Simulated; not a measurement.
Species: C₂H₃O, SMILES `C=C[O+]` (charge 1, multiplicity 3).

**Question.** Give a relaxed geometry from B3LYP-D3(BJ)/def2-TZVP run with an electronic-structure code.

**Answer.** Several could match; the one computed here: the end point of this relaxation (other conformers can exist; outside a Z-matrix the atoms follow the SMILES, hydrogens last).
Z-matrix (Å, degrees):
```
C
O 1 1.2347
H 1 1.1102 2 113.95
C 1 1.4181 3 121.84 2 180.00
H 4 1.0825 1 118.33 3 0.00
H 4 1.0831 5 121.75 1 -180.00
```
